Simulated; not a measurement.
Basis-set extrapolation for `CN=C(O)C=N` (PBE0-D4/def2-TZVP geometry, frozen core). Multiplicity 1, RHF reference.

```
                      def2-TZVPP   def2-QZVPP
                 HF  -300.945390  -300.959001
    MP2 correlation    -1.126307    -1.205026
CCSD(T) correlation    -1.206377      not run
```

Energies in hartree. Use E(X) = E(∞) + A·exp(−7.88·√X) for Hartree–Fock and E(X) = E(∞) + B·X^(−2.97) for correlation, with X = 3 and 4, and add CCSD(T) minus MP2 of the smaller set to the MP2 limit.

Task: What is the CCSD(T) energy at the basis-set limit?

Result: HF limit: -300.959001 + (-0.013611) × 0.13774 = -300.96088. MP2 limit: -1.205026 + (-0.078719) × 0.74074 = -1.26334. Higher-order term: -1.206377 − (-1.126307) = -0.08007. Total: -302.30429 hartree, 400.4 kJ/mol below CCSD(T)/def2-TZVPP.

Wall times of runs on this molecule (12 atoms): PBE0-D4/def2-TZVPP single point, 3 s; CCSD(T)/def2-TZVPP single point, 4.6 min. They ran on 4 threads of Arm Neoverse V1. The hosts were shared with other jobs. The program was a development build.
